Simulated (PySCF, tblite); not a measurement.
# C5H8: changes of charge, electronic excitations, EPR parameters, part 2 of 2

tblite 0.8.0 and PySCF 2.14.0. Atoms count from 0. Earlier steps stand in the parts before.

## (11) Harmonic vibrations (C5H8+ (doublet), [CH]=[C+]CCC): PBE0-D3(BJ)/def2-SVP

Job settings and geometry (Å):

```
{"job": {"xc": "PBE0", "basis": "def2-SVP", "d3": "d3bj", "grid": 2, "kind": "hessian"}, "charge": 1, "multiplicity": 2}
C      2.960903    -0.052377    -0.240900
C      1.759518    -0.344994    -0.390685
C      0.392685    -0.623577    -0.517374
C     -0.415131     0.470527     0.402488
C     -1.887026     0.172110     0.280666
H      4.012640     0.184940    -0.125672
H      0.036601    -0.483021    -1.550821
H      0.135130    -1.618709    -0.120366
H     -0.043296     0.360739     1.430550
H     -0.148416     1.465763     0.021025
H     -2.156620    -0.820606     0.667338
H     -2.403496     0.924365     0.908975
H     -2.264312     0.282867    -0.745340
```

Standard output:

```text
coarse grid: 10392 points
cycle   1  E = -194.4909476709  dE =  6.090e-01  |g| = 1.818e-01  |ddm| = 2.539e+00
cycle   2  E = -194.4633048262  dE =  2.764e-02  |g| = 2.669e-01  |ddm| = 6.029e-01
cycle   3  E = -194.5109913105  dE = -4.769e-02  |g| = 5.841e-02  |ddm| = 3.526e-01
cycle   4  E = -194.5127137955  dE = -1.722e-03  |g| = 2.955e-02  |ddm| = 7.455e-02
cycle   5  E = -194.5131716353  dE = -4.578e-04  |g| = 8.006e-03  |ddm| = 3.461e-02
cycle   6  E = -194.5132103751  dE = -3.874e-05  |g| = 6.599e-03  |ddm| = 1.317e-02
cycle   7  E = -194.5132397544  dE = -2.938e-05  |g| = 1.339e-03  |ddm| = 7.404e-03
cycle   8  E = -194.5132460379  dE = -6.283e-06  |g| = 5.519e-04  |ddm| = 5.628e-03
final grid: 99016 points
cycle   9  E = -194.5451333082  dE = -2.291e-05  |g| = 4.385e-03  |ddm| = 1.564e-02
cycle  10  E = -194.5451278773  dE =  5.431e-06  |g| = 5.494e-03  |ddm| = 9.077e-03
cycle  11  E = -194.5451434564  dE = -1.558e-05  |g| = 1.221e-03  |ddm| = 5.541e-03
cycle  12  E = -194.5451444565  dE = -1.000e-06  |g| = 2.235e-04  |ddm| = 1.416e-03
cycle  13  E = -194.5451445292  dE = -7.268e-08  |g| = 1.858e-04  |ddm| = 4.218e-04
cycle  14  E = -194.5451445890  dE = -5.984e-08  |g| = 9.330e-05  |ddm| = 4.264e-04
cycle  15  E = -194.5451446175  dE = -2.847e-08  |g| = 3.592e-05  |ddm| = 4.148e-04
cycle  16  E = -194.5451446211  dE = -3.597e-09  |g| = 2.011e-05  |ddm| = 1.480e-04
cycle  17  E = -194.5451446221  dE = -9.824e-10  |g| = 9.936e-06  |ddm| = 5.775e-05
cycle  18  E = -194.5451446230  dE = -9.454e-10  |g| = 6.299e-06  |ddm| = 7.195e-05
cycle  19  E = -194.5451446236  dE = -6.141e-10  |g| = 5.184e-06  |ddm| = 5.982e-05
cycle  20  E = -194.5451446243  dE = -6.409e-10  |g| = 3.867e-06  |ddm| = 8.533e-05
cycle  21  E = -194.5451446247  dE = -3.660e-10  |g| = 1.936e-06  |ddm| = 8.661e-05
cycle  22  E = -194.5451446247  dE = -8.163e-11  |g| = 1.723e-06  |ddm| = 5.374e-05
converged SCF energy = -194.5451446247

mode    cm-1
  1      79.2
  2     128.0
  3     265.6
  4     320.6
  5     356.1
  6     459.2
  7     660.6
  8     683.1
  9     699.1
 10     734.4
 11     802.9
 12     916.3
 13    1025.4
 14    1037.0
 15    1050.2
 16    1131.9
 17    1140.4
 18    1239.0
 19    1269.8
 20    1345.4
 21    1374.1
 22    1420.7
 23    1461.7
 24    1471.7
 25    2098.7
 26    3016.3
 27    3071.3
 28    3113.3
 29    3136.9
 30    3150.9
 31    3183.8
 32    3201.3
 33    3397.3
ZPE 289.749  H(298)-E 309.432  G(298)-E 211.306 kJ/mol  S 329.12 J/(mol K)
```

It took 5.9 min on 1 thread of Arm Neoverse V1, shared host; peak memory 1.8 GiB.

Zero-point energy 289.75 kJ/mol (xTB gave 276.50).

## (12) Single point (C₅H₈): wB97X-D3(BJ)/ma-def2-TZVP

Geometry: PBE0-D3(BJ)/def2-SVP, that of another charge or spin state.

The job, as its differences from that of step 11:

```diff
@@ -1,2 +1,2 @@
-{"job": {"xc": "PBE0", "basis": "def2-SVP", "d3": "d3bj", "grid": 2, "kind": "hessian"}, "charge": 1, "multiplicity": 2}
+{"job": {"kind": "sp", "xc": "wB97X", "basis": "ma-def2-TZVP", "d3": "d3bj", "grid": 2}, "charge": 0, "multiplicity": 1}
 C      2.960903    -0.052377    -0.240900
```

Standard output:

```text
coarse grid: 10392 points
cycle   1  E = -195.4352611923  dE =  4.936e-01  |g| = 2.671e-01  |ddm| = 2.948e+00
cycle   2  E = -195.4527704864  dE = -1.751e-02  |g| = 1.390e-01  |ddm| = 6.828e-01
cycle   3  E = -195.4567988999  dE = -4.028e-03  |g| = 5.511e-02  |ddm| = 3.377e-01
cycle   4  E = -195.4573751341  dE = -5.762e-04  |g| = 2.968e-02  |ddm| = 9.361e-02
cycle   5  E = -195.4575863264  dE = -2.112e-04  |g| = 3.096e-03  |ddm| = 3.645e-02
cycle   6  E = -195.4575891323  dE = -2.806e-06  |g| = 9.457e-04  |ddm| = 1.372e-02
final grid: 99016 points
cycle   7  E = -195.4426253431  dE = -3.823e-05  |g| = 2.345e-03  |ddm| = 1.343e-01
cycle   8  E = -195.4426262739  dE = -9.308e-07  |g| = 1.422e-03  |ddm| = 1.180e-02
cycle   9  E = -195.4426267301  dE = -4.562e-07  |g| = 3.283e-04  |ddm| = 1.857e-03
cycle  10  E = -195.4426267518  dE = -2.168e-08  |g| = 2.075e-04  |ddm| = 9.842e-04
cycle  11  E = -195.4426267620  dE = -1.026e-08  |g| = 4.018e-05  |ddm| = 2.230e-04
cycle  12  E = -195.4426267626  dE = -5.704e-10  |g| = 1.189e-05  |ddm| = 8.340e-05
converged SCF energy = -195.4426267626
```

It took 11 s on 1 thread of Arm Neoverse V1, shared host; peak memory 0.75 GiB.

## (13) Single point (C5H8+ (doublet), [CH]=[C+]CCC): wB97X-D3(BJ)/ma-def2-TZVP

Geometry: PBE0-D3(BJ)/def2-SVP.

The job, as its differences from that of step 12:

```diff
@@ -1,2 +1,2 @@
-{"job": {"kind": "sp", "xc": "wB97X", "basis": "ma-def2-TZVP", "d3": "d3bj", "grid": 2}, "charge": 0, "multiplicity": 1}
+{"job": {"kind": "sp", "xc": "wB97X", "basis": "ma-def2-TZVP", "d3": "d3bj", "grid": 2}, "charge": 1, "multiplicity": 2}
 C      2.960903    -0.052377    -0.240900
```

Standard output:

```text
final grid: 99016 points
cycle   1  E = -195.0800938704  dE = -3.407e-02  |g| = 1.501e-01  |ddm| = 6.217e-01
cycle   2  E = -195.0879852406  dE = -7.891e-03  |g| = 9.231e-02  |ddm| = 3.351e-01
cycle   3  E = -195.0923277821  dE = -4.343e-03  |g| = 1.481e-02  |ddm| = 1.176e-01
cycle   4  E = -195.0924969552  dE = -1.692e-04  |g| = 6.296e-03  |ddm| = 1.832e-02
cycle   5  E = -195.0925734479  dE = -7.649e-05  |g| = 2.619e-03  |ddm| = 1.847e-02
cycle   6  E = -195.0925884073  dE = -1.496e-05  |g| = 1.660e-03  |ddm| = 6.345e-03
cycle   7  E = -195.0925964508  dE = -8.043e-06  |g| = 8.619e-04  |ddm| = 5.558e-03
cycle   8  E = -195.0925983616  dE = -1.911e-06  |g| = 4.512e-04  |ddm| = 2.426e-03
cycle   9  E = -195.0925991979  dE = -8.363e-07  |g| = 1.627e-04  |ddm| = 1.970e-03
cycle  10  E = -195.0925993053  dE = -1.074e-07  |g| = 6.341e-05  |ddm| = 6.736e-04
cycle  11  E = -195.0925993192  dE = -1.397e-08  |g| = 2.791e-05  |ddm| = 2.183e-04
cycle  12  E = -195.0925993221  dE = -2.909e-09  |g| = 1.379e-05  |ddm| = 9.552e-05
converged SCF energy = -195.0925993221
```

Wall time 22 s (1 thread of Arm Neoverse V1, shared host); peak memory 0.81 GiB.

## (14) Single point (C5H8): wB97X-D3(BJ)/ma-def2-TZVP in acetonitrile

Geometry: PBE0-D3(BJ)/def2-SVP.

Job settings and geometry (Å):

```
{"job": {"kind": "sp", "xc": "wB97X", "basis": "ma-def2-TZVP", "d3": "d3bj", "grid": 2, "solvent": "acetonitrile"}, "charge": 0, "multiplicity": 1}
C      3.017241     0.044108    -0.355175
C      1.834932    -0.211266    -0.418443
C      0.407456    -0.496898    -0.476479
C     -0.438800     0.419732     0.411193
C     -1.921658     0.100486     0.329185
H      4.066701     0.266022    -0.302917
H      0.067511    -0.415050    -1.524225
H      0.239919    -1.549897    -0.188130
H     -0.086132     0.331057     1.451798
H     -0.256604     1.466340     0.117076
H     -2.127752    -0.934800     0.645317
H     -2.511287     0.768196     0.974758
H     -2.300664     0.212521    -0.699414
```

Standard output:

```text
final grid: 99016 points
cycle   1  E = -195.4618998745  dE = -4.854e-04  |g| = 1.126e-02  |ddm| = 3.718e-01
cycle   2  E = -195.4619491792  dE = -4.930e-05  |g| = 5.935e-03  |ddm| = 9.870e-02
cycle   3  E = -195.4619594359  dE = -1.026e-05  |g| = 2.055e-03  |ddm| = 1.844e-02
cycle   4  E = -195.4619612827  dE = -1.847e-06  |g| = 1.211e-03  |ddm| = 1.540e-02
cycle   5  E = -195.4619617170  dE = -4.344e-07  |g| = 2.132e-04  |ddm| = 2.956e-03
cycle   6  E = -195.4619617321  dE = -1.513e-08  |g| = 5.736e-05  |ddm| = 6.841e-04
cycle   7  E = -195.4619617338  dE = -1.651e-09  |g| = 1.488e-05  |ddm| = 4.992e-04
converged SCF energy = -195.4619617338
```

It took 9.9 s on 1 thread of Arm Neoverse V1, shared host; peak memory 0.81 GiB.

## (15) Single point (C₅H₈+ (doublet), [CH]=[C+]CCC): wB97X-D3(BJ)/ma-def2-TZVP in acetonitrile

Geometry: PBE0-D3(BJ)/def2-SVP.

Job settings and geometry (Å):

```
{"job": {"kind": "sp", "xc": "wB97X", "basis": "ma-def2-TZVP", "d3": "d3bj", "grid": 2, "solvent": "acetonitrile"}, "charge": 1, "multiplicity": 2}
C      2.960903    -0.052377    -0.240900
C      1.759518    -0.344994    -0.390685
C      0.392685    -0.623577    -0.517374
C     -0.415131     0.470527     0.402488
C     -1.887026     0.172110     0.280666
H      4.012640     0.184940    -0.125672
H      0.036601    -0.483021    -1.550821
H      0.135130    -1.618709    -0.120366
H     -0.043296     0.360739     1.430550
H     -0.148416     1.465763     0.021025
H     -2.156620    -0.820606     0.667338
H     -2.403496     0.924365     0.908975
H     -2.264312     0.282867    -0.745340
```

Standard output:

```text
final grid: 99016 points
cycle   1  E = -195.1817397967  dE = -9.177e-04  |g| = 9.442e-03  |ddm| = 2.630e-01
cycle   2  E = -195.1818670671  dE = -1.273e-04  |g| = 6.289e-03  |ddm| = 6.634e-02
cycle   3  E = -195.1819051622  dE = -3.810e-05  |g| = 3.108e-03  |ddm| = 1.301e-02
cycle   4  E = -195.1819344654  dE = -2.930e-05  |g| = 1.665e-03  |ddm| = 1.453e-02
cycle   5  E = -195.1819456609  dE = -1.120e-05  |g| = 1.074e-03  |ddm| = 5.235e-03
cycle   6  E = -195.1819519753  dE = -6.314e-06  |g| = 4.096e-04  |ddm| = 5.467e-03
cycle   7  E = -195.1819528063  dE = -8.310e-07  |g| = 1.916e-04  |ddm| = 2.050e-03
cycle   8  E = -195.1819529152  dE = -1.089e-07  |g| = 7.592e-05  |ddm| = 9.039e-04
cycle   9  E = -195.1819529307  dE = -1.551e-08  |g| = 3.772e-05  |ddm| = 2.742e-04
cycle  10  E = -195.1819529348  dE = -4.130e-09  |g| = 1.732e-05  |ddm| = 1.085e-04
converged SCF energy = -195.1819529348
```

Run time: 20 s. Hardware: 1 thread of Arm Neoverse V1, shared host; peak memory 0.81 GiB.

## (16) Changes of charge: wB97X-D3(BJ)/ma-def2-TZVP

This step combines the energies above: geometries from PBE0-D3(BJ)/def2-SVP, zero-point and thermal terms from PBE0-D3(BJ)/def2-SVP.

Job settings and geometry (Å):

```
{"job": {"kind": "rx", "dirs": [1], "geom": {"xc": "PBE0", "basis": "def2-SVP", "d3": "d3bj", "grid": 1}, "hess": 1, "level": {"xc": "wB97X", "basis": "ma-def2-TZVP", "d3": "d3bj", "solvents": ["acetonitrile"]}}, "charge": 0, "multiplicity": 1}
C      3.017241     0.044108    -0.355175
C      1.834932    -0.211266    -0.418443
C      0.407456    -0.496898    -0.476479
C     -0.438800     0.419732     0.411193
C     -1.921658     0.100486     0.329185
H      4.066701     0.266022    -0.302917
H      0.067511    -0.415050    -1.524225
H      0.239919    -1.549897    -0.188130
H     -0.086132     0.331057     1.451798
H     -0.256604     1.466340     0.117076
H     -2.127752    -0.934800     0.645317
H     -2.511287     0.768196     0.974758
H     -2.300664     0.212521    -0.699414
```

Output (the driver's rows laid out field by field):

```text
ionisation and electron attachment, wB97X-D3(BJ)/ma-def2-TZVP // PBE0-D3(BJ)/def2-SVP

row 1
  change                  oxidation
  charge                  1
  multiplicity            2
  vertical_ev             10.0913
  vertical_s2             0.753
  formula                 C5H8
  smiles                  [CH]=[C+]CCC
  kept                    yes
  pieces                  1
  point_group             Cs
  adiabatic_electronic_ev 9.9017
  adiabatic_ev            9.8147
  free_energy_ev          9.7893
  s2                      0.758
  bonds_moved             2 3 1.531 1.642; 1 2 1.457 1.401; 0 1 1.211 1.246; 3 4 1.519 1.507
  spin_on                 0 C 0.575; 1 C 0.202; 3 C 0.125
  charge_moved            0 C 0.312; 1 C 0.251; 5 H 0.082
  vertical_back_ev        9.5247
  relaxation_parent_ev    0.3769
  relaxation_ion_ev       0.1897
  reorganisation_ev       0.5666
  solution                solvent acetonitrile, absolute_potential_v 7.5071, solvation_parent_kj -14.4, solvation_ion_kj -234.6
```

Wall time 13 min (1 thread of Arm Neoverse V1, shared host); peak memory 0.81 GiB.

Energy taken up on oxidation, or given off on reduction (eV; adiabatic with zero-point energy):

```csv
change,product,vertical,adiabatic,free energy,reorganisation,⟨S²⟩
oxidation (multiplicity 2),[CH]=[C+]CCC,10.09,9.81,9.79,0.57,0.76
```

On oxidation to multiplicity 2 charge changes most on C0 (+0.31 e), C1 (+0.25 e), H5 (+0.08 e); the spin sits on C0 (0.57), C1 (0.20), C3 (0.12); the bond C2–C3 goes from 1.531 to 1.642 Å; the absolute potential is 7.51 V in acetonitrile.

## (17) Electronic excitations: TDDFT B3LYP/def2-SVPD

The job, as its differences from that of step 16:

```diff
@@ -1,2 +1,2 @@
-{"job": {"kind": "rx", "dirs": [1], "geom": {"xc": "PBE0", "basis": "def2-SVP", "d3": "d3bj", "grid": 1}, "hess": 1, "level": {"xc": "wB97X", "basis": "ma-def2-TZVP", "d3": "d3bj", "solvents": ["acetonitrile"]}}, "charge": 0, "multiplicity": 1}
+{"job": {"kind": "uv", "xc": "B3LYP", "basis": "def2-SVPD", "nstates": 6, "ntriplets": 0}, "charge": 0, "multiplicity": 1}
 C      3.017241     0.044108    -0.355175
```

With the program's defaults for keys left out, this is: TDDFT B3LYP/def2-SVPD, vertical, gas phase, core orbitals frozen in the response.

Standard output:

```text
coarse grid: 10392 points
cycle   1  E = -195.0633322663  dE =  3.005e-01  |g| = 4.060e-01  |ddm| = 9.287e+00
cycle   2  E = -195.0591773579  dE =  4.155e-03  |g| = 4.267e-01  |ddm| = 2.385e+00
cycle   3  E = -195.1104571615  dE = -5.128e-02  |g| = 3.637e-02  |ddm| = 8.153e-01
cycle   4  E = -195.1106983181  dE = -2.412e-04  |g| = 1.895e-02  |ddm| = 1.099e-01
cycle   5  E = -195.1107903833  dE = -9.207e-05  |g| = 4.612e-03  |ddm| = 4.216e-02
cycle   6  E = -195.1107923302  dE = -1.947e-06  |g| = 3.623e-03  |ddm| = 9.927e-03
cycle   7  E = -195.1107957345  dE = -3.404e-06  |g| = 2.375e-04  |ddm| = 4.681e-03
final grid: 99016 points
cycle   8  E = -195.1526571389  dE = -3.287e-05  |g| = 4.336e-03  |ddm| = 1.166e-01
cycle   9  E = -195.1526549254  dE =  2.214e-06  |g| = 5.228e-03  |ddm| = 1.492e-02
cycle  10  E = -195.1526621545  dE = -7.229e-06  |g| = 7.545e-04  |ddm| = 7.312e-03
cycle  11  E = -195.1526622862  dE = -1.317e-07  |g| = 2.830e-04  |ddm| = 1.257e-03
cycle  12  E = -195.1526623044  dE = -1.820e-08  |g| = 9.096e-05  |ddm| = 5.270e-04
cycle  13  E = -195.1526623066  dE = -2.203e-09  |g| = 9.551e-06  |ddm| = 1.818e-04
cycle  14  E = -195.1526623066  dE = -2.240e-11  |g| = 2.047e-06  |ddm| = 3.285e-05
converged SCF energy = -195.1526623066

Static polarisability (au): isotropic 61.443, principal 49.010 52.365 82.955

Singlet excitations
state   eV       nm        f      main configurations
  1   6.5271    190.0   0.00007   H->L+2 0.43, H->L 0.34, H-1->L+1 0.18
  2   6.7070    184.9   0.00645   H->L+1 0.40, H-1->L 0.32, H-1->L+2 0.25
  3   6.7410    183.9   0.00008   H-1->L+1 0.79, H->L 0.12
  4   7.1030    174.6   0.01616   H->L 0.47, H->L+2 0.26, H->L+3 0.22
  5   7.1039    174.5   0.01983   H-1->L 0.57, H-1->L+3 0.16, H-1->L+2 0.14
  6   7.6638    161.8   0.02221   H->L+3 0.72, H->L+2 0.16
```

It took 12 s on 1 thread of Arm Neoverse V1, shared host; peak memory 0.73 GiB.

Frontier orbitals and where they lie:

```
orbital     eV                      atoms
 HOMO−3  -9.75  C3 26 %, C4 24 %, C2 12 %
 HOMO−2  -9.34  C3 28 %, C4 18 %, H9 12 %
 HOMO−1  -7.44   C0 41 %, C1 39 %, C2 7 %
   HOMO  -7.41   C0 42 %, C1 39 %, C2 8 %
   LUMO   0.37  C4 18 %, C2 14 %, C3 10 %
 LUMO+1   0.96  C0 32 %, C1 30 %, H5 12 %
 LUMO+2   1.00  C0 26 %, C1 24 %, H5 10 %
```

With each of the 6 states as a Gaussian band of 0.4 eV half-width at 1/e, the curve within the window shown has maxima at 174 nm (ε 1,700) L/(mol cm). Beyond the last state computed it falls off for lack of states. The curve at chosen wavelengths:

| nm | ε (L/mol/cm) |
| --- | --- |
| 156 | 527 |
| 158 | 742 |
| 160 | 940 |
| 162 | 1098 |
| 164 | 1222 |
| 167 | 1387 |
| 169 | 1503 |
| 171 | 1610 |
| 173 | 1679 |
| 175 | 1681 |
| 177 | 1603 |
| 179 | 1454 |
| 181 | 1257 |
| 184 | 935 |
| 186 | 735 |
| 188 | 562 |
| 190 | 418 |
| 192 | 305 |
| 194 | 217 |
| 196 | 151 |
| 198 | 102 |
| 201 | 54 |
| 203 | 34 |
| 205 | 21 |
| 207 | 13 |
| 209 | 7 |

Further results of this job:

```csv
property,computed
dipole moment (D),0.86
polarisability (Å³),9.10
HOMO–LUMO gap (eV),7.79
−ε(HOMO) (eV),7.41
```

## (18) EPR parameters (C₅H₈+ (doublet), [CH]=[C+]CCC): UKS B3LYP, pcH-1 on C H

Job settings and geometry (Å):

```
{"job": {"kind": "epr", "basis": "pcH-1"}, "charge": 1, "multiplicity": 2}
C      2.960903    -0.052377    -0.240900
C      1.759518    -0.344994    -0.390685
C      0.392685    -0.623577    -0.517374
C     -0.415131     0.470527     0.402488
C     -1.887026     0.172110     0.280666
H      4.012640     0.184940    -0.125672
H      0.036601    -0.483021    -1.550821
H      0.135130    -1.618709    -0.120366
H     -0.043296     0.360739     1.430550
H     -0.148416     1.465763     0.021025
H     -2.156620    -0.820606     0.667338
H     -2.403496     0.924365     0.908975
H     -2.264312     0.282867    -0.745340
```

With the program's defaults for keys left out, this is: UKS B3LYP, pcH-1 on C H, non-relativistic, mean-field spin-orbit, GIAO.

Standard output:

```text
UKS, coarse grid
  cycle   1  E = -194.92149064  |g| = 2.14e-01
  cycle   2  E = -194.85640032  |g| = 3.67e-01
  cycle   3  E = -194.94301369  |g| = 7.94e-02
  cycle   4  E = -194.94625951  |g| = 4.13e-02
  cycle   5  E = -194.94706230  |g| = 1.26e-02
  cycle   6  E = -194.94713733  |g| = 7.65e-03
  cycle   7  E = -194.94717062  |g| = 1.99e-03
  cycle   8  E = -194.94717492  |g| = 8.92e-04
UKS, final grid
  cycle   1  E = -194.94715556  |g| = 8.80e-04
  cycle   2  E = -194.94715539  |g| = 1.35e-03
  cycle   3  E = -194.94715631  |g| = 3.41e-04
  cycle   4  E = -194.94715642  |g| = 1.81e-04
  cycle   5  E = -194.94715652  |g| = 1.16e-04
  cycle   6  E = -194.94715653  |g| = 2.43e-05
E = -194.94715653 Eh   <S^2> = 0.7545 (exact 0.7500)
g shifts (ppm)      1          2          3
  rmc          -146       -146       -146
  gc             -1         37         28
  oz_so          96       1060      10898
  total         -51        951      10780
hyperfine (MHz)  atom isotope    a_iso     a_fc   dipolar eigenvalues
    0   13C      37.06      37.06    -46.82    -45.15     91.96
    1   13C     -12.88     -12.88    -28.87    -13.69     42.56
    2   13C      -2.27      -2.27    -13.58    -12.04     25.62
    3   13C       7.01       7.01    -16.52    -16.42     32.94
    4   13C      -1.32      -1.32     -6.18     -6.08     12.26
    5    1H     -47.96     -47.96    -20.61     -5.20     25.81
    6    1H      23.21      23.21     -4.90     -2.99      7.88
    7    1H      22.07      22.07     -4.89     -2.96      7.84
    8    1H      -2.51      -2.51     -7.64      0.26      7.38
    9    1H      -2.17      -2.17     -7.62      0.24      7.38
   10    1H       0.44       0.44     -3.74     -0.83      4.56
   11    1H     100.66     100.66     -4.52     -2.32      6.84
   12    1H       0.19       0.19     -3.74     -0.79      4.53
```

Wall time 27 s (1 thread of Arm Neoverse V1, shared host); peak memory 0.65 GiB.

Principal g values 2.00227, 2.00327, 2.01310; g(iso) = 2.00621, against 2.00232 for a free electron.

Hyperfine couplings; where a row names several nuclei, a(iso) is their mean (it holds for fast rotation or exchange) and the dipolar term the largest among them:

| nuclei | isotope | a(iso) (MHz) | a(iso) (G, at g = 2.0023) | largest dipolar term (MHz) |
| --- | --- | --- | --- | --- |
| H5 | 1H | -48.0 | -17.1 | 25.8 |
| C0 | 13C | 37.1 | 13.2 | 92.0 |
| H10, H11, H12 | 1H | 33.8 | 12.0 | 6.8 |
| H6, H7 | 1H | 22.6 | 8.1 | 7.9 |
| C1 | 13C | -12.9 | -4.6 | 42.6 |
| C3 | 13C | 7.0 | 2.5 | 32.9 |
| H8, H9 | 1H | -2.3 | -0.8 | -7.6 |
| C2 | 13C | -2.3 | -0.8 | 25.6 |
| C4 | 13C | -1.3 | -0.5 | 12.3 |

Mulliken spin populations:

C0 0.54; C1 0.17; C2 0.08; C3 0.13; C4 0.04; H5 -0.02; H6 0.01; H7 0.01; H8 0.00; H9 0.00; H10 0.00; H11 0.04; H12 0.00

In first order the couplings over 0.8 MHz of 1H give 72 distinct lines over 71.1 G, if the averaged nuclei exchange fast.

## (19) Spectra of the species

Job settings and geometry (Å):

```
{"job": {"kind": "rx", "dirs": [1], "geom": {"xc": "PBE0", "basis": "def2-SVP", "d3": "d3bj", "grid": 1}, "hess": 1, "level": {"xc": "wB97X", "basis": "ma-def2-TZVP", "d3": "d3bj", "solvents": ["acetonitrile"]}, "spectra": true}, "charge": 0, "multiplicity": 1}
C      3.017241     0.044108    -0.355175
C      1.834932    -0.211266    -0.418443
C      0.407456    -0.496898    -0.476479
C     -0.438800     0.419732     0.411193
C     -1.921658     0.100486     0.329185
H      4.066701     0.266022    -0.302917
H      0.067511    -0.415050    -1.524225
H      0.239919    -1.549897    -0.188130
H     -0.086132     0.331057     1.451798
H     -0.256604     1.466340     0.117076
H     -2.127752    -0.934800     0.645317
H     -2.511287     0.768196     0.974758
H     -2.300664     0.212521    -0.699414
```

Standard output:

```text
uv C#CCCC +0: TDDFT B3LYP/def2-SVPD, vertical, gas phase, core orbitals frozen in the response
epr [CH]=[C+]CCC +1: UKS B3LYP, pcH-1 on C H, non-relativistic, mean-field spin-orbit, GIAO
```

Wall time 39 s (1 thread of Arm Neoverse V1, shared host); peak memory 0.65 GiB.

This step only lists the spectra that were run on the species above.

## (20) Summary of results

The summary covers parts 1 to 2.

| quantity | value |
| --- | --- |
| strongest single infrared mode (GFN2-xTB) | 3026 cm⁻¹, 61 km/mol |
| zero-point energy (GFN2-xTB) | 69.9 kcal/mol |
| point group | Cs |
| rotational constants (main isotopes) | 23.72, 2.22, 2.11 GHz |
| ionisation energy (wB97X-D3(BJ)/ma-def2-TZVP) | vertical 10.09 eV, adiabatic 9.81 eV |
| lowest singlet (B3LYP/def2-SVPD) | 6.53 eV (190 nm), f = 0.000 |
| brightest single state of those computed | state 6, 7.66 eV, f = 0.022 |

**Reading.** All 33 modes are real, so the xTB geometry is a minimum. GFN2-xTB is a fitted tight-binding method: band positions and strengths are rough. Its intensities can rank the bands wrongly. The optimisation took 3 steps and gained 0.054 eV; among the close pairs (by a distance rule), C0–H5 changed most, from 1.049 to 1.074 Å (PBE0/def2-SVP). At wB97X-D3(BJ)/ma-def2-TZVP, relaxation with the zero-point term after oxidation moves the energy taken up from 10.09 eV (vertical) to 9.81 eV (adiabatic, with zero-point energy). The lowest singlet, at 6.53 eV, is HOMO→LUMO+2 0.43, HOMO→LUMO 0.34 and is dark; of the 6 states computed, the strongest absorption comes from states 4 to 5 together at 7.10 eV. States above −ε(HOMO) lie where TDDFT describes them poorly and they hang on the basis; the brightest is among them.
